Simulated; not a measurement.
Harmonic frequencies (cm⁻¹) at PBE0-D4/def2-TZVP from the program: 228, 358, 584, 940, 1031, 1116, 1270, 1404, 1480, 2393, 3070, 3118.

Question: Which molecule is it?
A. `N#CC(F)F`
B. `NC#CF`
C. `N#CCF`
D. `N=C=CF`

Answer: C.

Wall times of runs on species here: PBE0-D4/def2-TZVP vibrational analysis (4 runs), 23 to 45 s each. They ran on 2 to 4 threads of Intel Xeon 6975P-C or Intel Xeon Platinum 8488C (where recorded). Some shared hosts; development build.
